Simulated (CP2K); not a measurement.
# GFN1-xTB run of CH7AlSi (SMILES [CH3][AlH][SiH3])

Aim: the energy change on altering one bond length of CH7AlSi at GFN1-xTB, from 2 runs. 

The calculation is run with CP2K 2026.2.

2 further runs of the same task are left out: 2 set aside as unsound or not needed.

### Step 1. Starting point

CH7AlSi has 10 atoms, charge 0, and is taken as a singlet. As SMILES, `[CH3][AlH][SiH3]`. Geometry: relaxed at PBE0-D4/def2-TZVP.

Bond lengths: C1–Al2 1.953 Å, Al2–Si3 2.461 Å, C1–H4 1.096 Å, C1–H5 1.092 Å, C1–H6 1.096 Å, Al2–H7 1.593 Å, Si3–H8 1.494 Å, Si3–H9 1.494 Å, Si3–H10 1.490 Å. Some angles: C1–Al2–Si3 120.6°, C1–Al2–H7 118.9°, Si3–Al2–H7 120.4°, Al2–C1–H4 110.5°, Al2–C1–H5 113.7°, Al2–C1–H6 110.2°, Al2–Si3–H8 110.9°, Al2–Si3–H9 110.7°, Al2–Si3–H10 114.1°, H4–C1–H5 108.0°.

### Step 2. The energy at GFN1-xTB

gas.inp

```
&GLOBAL
 PROJECT_NAME gas
 RUN_TYPE ENERGY
 PRINT_LEVEL MEDIUM
&END

&FORCE_EVAL
 METHOD Quickstep
 &DFT
  &QS
   METHOD XTB
   EPS_DEFAULT 1.0E-10
   &XTB
    GFN_TYPE 1
    CHECK_ATOMIC_CHARGES F
   &END
  &END
  # isolated system
  &POISSON
   PERIODIC NONE
   POISSON_SOLVER ANALYTIC
  &END
  # SCF settings
  &SCF
   SCF_GUESS ATOMIC
   EPS_SCF 1.0E-07
   MAX_SCF 50
   &OT
    MINIMIZER DIIS
    PRECONDITIONER FULL_SINGLE_INVERSE
   &END
   &OUTER_SCF
    EPS_SCF 1.0E-07
    MAX_SCF 8
   &END
  &END
  &PRINT
   &MOMENTS
    PERIODIC F
    REFERENCE COM
    MAX_MOMENT 1
   &END
   &MO_CUBES
    NLUMO 1
    NHOMO -1
    WRITE_CUBE F
   &END
   &HIRSHFELD OFF
   &END
  &END
 &END
 # structure
 &SUBSYS
  # box in angstrom
  &CELL
   ABC 14.6 14.4 14.3
   PERIODIC NONE
  &END
  &COORD
   UNIT bohr
   C     -2.6992848     1.8277431    -1.4974190
   Al     0.7730870     0.5848702    -1.3623036
   Si     2.1952948    -2.0924937     2.1644923
   H     -3.6078651     1.2458964    -3.2645019
   H     -3.8750724     1.1793781     0.0691640
   H     -2.7174262     3.8985050    -1.4936395
   H      2.6775529     1.3401938    -3.5672360
   H      0.6328693    -4.4363211     2.3451501
   H      1.8901041    -0.7464418     4.6269944
   H      4.8879656    -2.8980840     1.9849683
  &END
  &TOPOLOGY
   &CENTER_COORDINATES
   &END
  &END
 &END
&END
```

Started as:

```console
$ OMP_NUM_THREADS=1 cp2k.psmp -i gas.inp > gas.out 2>&1
```

What it wrote, shortened:

```text
CP2K| version string:                                       CP2K version 2026.2
[...]
 GLOBAL| Method name                                                        CP2K
[...]
 GLOBAL| Run type                                                         ENERGY
[...]
                             - Atoms:                                         10
[...]
                             - Spherical basis functions:                     36
[...]
 Number of electrons:                                                         18
[...]
     1 OT DIIS     0.80E-01    0.0     0.03762515        -8.9650557555 -8.97E+00
[...]
    13 OT DIIS     0.80E-01    0.0     0.00000005        -8.9858390926 -8.49E-13
  *** SCF run converged in    13 steps ***
[...]
 TB_DIPOLE| Moment [Debye]         -0.41098365      -0.09410989       0.36298732
 TB_DIPOLE| Derivative [a.u.]       0.00000000       0.00000000       0.00000000
[...]
 ENERGY| Total FORCE_EVAL ( QS ) energy [hartree]             -8.985839092621184
[...]
```

It took 1.5 s on 1 thread of Intel Xeon at 2.70GHz, shared host; peak memory 0.2 GiB.

### Step 3. The distorted shape at the same level

qs.inp

```
&FORCE_EVAL
  METHOD QS
  &DFT
    &QS
      METHOD XTB
      EPS_DEFAULT 1.0E-10
      &XTB
        GFN_TYPE 1
        CHECK_ATOMIC_CHARGES F
      &END XTB
    &END QS
    &POISSON
      PERIODIC NONE
      POISSON_SOLVER ANALYTIC
    &END POISSON
    &SCF
      SCF_GUESS ATOMIC
      EPS_SCF 1.0E-07
      MAX_SCF 50
      &OT
        MINIMIZER DIIS
        PRECONDITIONER FULL_SINGLE_INVERSE
      &END OT
      &OUTER_SCF
        EPS_SCF 1.0E-07
        MAX_SCF 8
      &END OUTER_SCF
    &END SCF
    &PRINT
      &MOMENTS
        PERIODIC F
        REFERENCE COM
        MAX_MOMENT 1
      &END MOMENTS
      &MO_CUBES
        NLUMO 1
        NHOMO -1
        WRITE_CUBE F
      &END MO_CUBES
      &HIRSHFELD OFF
      &END HIRSHFELD
    &END PRINT
  &END DFT
  &SUBSYS
    &CELL
      ABC 14.6 14.4 14.7
      PERIODIC NONE
    &END CELL
    &COORD
      UNIT bohr
      C     -2.6077219     1.4239067    -2.2362074
      Al     0.8646499     0.1810339    -2.1010920
      Si     2.2868577    -2.4963301     1.4257039
      H     -3.5163022     0.8420601    -4.0032903
      H     -3.7835095     0.7755417    -0.6696245
      H     -2.6258633     3.4946686    -2.2324280
      H      2.7691158     0.9363574    -4.3060244
      H      0.7244322    -4.8401574     1.6063617
      H      1.8901041    -0.7464418     4.6269944
      H      4.9795285    -3.3019203     1.2461799
    &END COORD
    &TOPOLOGY
      &CENTER_COORDINATES
      &END CENTER_COORDINATES
    &END TOPOLOGY
  &END SUBSYS
&END FORCE_EVAL

&GLOBAL
  PROJECT_NAME qs
  RUN_TYPE ENERGY
  PRINT_LEVEL MEDIUM
&END GLOBAL
```

Started as:

```console
$ OMP_NUM_THREADS=1 cp2k.psmp -i qs.inp -o qs.out
```

What it wrote, shortened:

```text
CP2K| version string:                                       CP2K version 2026.2
[...]
 GLOBAL| Method name                                                        CP2K
[...]
 GLOBAL| Run type                                                         ENERGY
[...]
                             - Atoms:                                         10
[...]
                             - Spherical basis functions:                     36
[...]
 Number of electrons:                                                         18
[...]
     1 OT DIIS     0.80E-01    0.0     0.04555695        -8.9283094985 -8.93E+00
[...]
    13 OT DIIS     0.80E-01    0.0     0.00000009        -8.9539726675 -1.52E-12
  *** SCF run converged in    13 steps ***
[...]
 TB_DIPOLE| Moment [Debye]         -0.29034917      -0.47580562      -0.09781882
 TB_DIPOLE| Derivative [a.u.]       0.00000000       0.00000000       0.00000000
[...]
 ENERGY| Total FORCE_EVAL ( QS ) energy [hartree]             -8.953972667519734
[...]
```

Run time: 1.4 s. Hardware: 1 thread of Intel Xeon at 2.70GHz, shared host; peak memory 0.2 GiB.

### Step 4. What came out

At GFN1-xTB:

| quantity | value |
| --- | --- |
| first shape: total energy | -8.98584 Eh |
| first shape: dipole moment (from atomic charges alone) | 0.56 D |
| first shape: HOMO energy | -10.67 eV |
| first shape: dispersion energy | -6.84 kJ/mol |
| distorted shape: total energy | -8.95397 Eh |
| distorted shape: dipole moment (from atomic charges alone) | 0.57 D |
| distorted shape: HOMO energy | -10.65 eV |
| distorted shape: dispersion energy | -7.66 kJ/mol |
| energy change with the Si3–H9 bond stretched from 1.494 to 1.942 Å | 0.867 eV |

**Reading.** With the Si3–H9 bond stretched from 1.494 to 1.942 Å the energy rises by 0.87 eV (20.0 kcal/mol). The first shape isn't relaxed at this level, so the change isn't measured from a minimum. The dipole (first shape) comes from point charges on the atoms alone, without atomic dipoles, so it is partial. The dipole (distorted shape) comes from point charges on the atoms alone, without atomic dipoles, so it is partial.
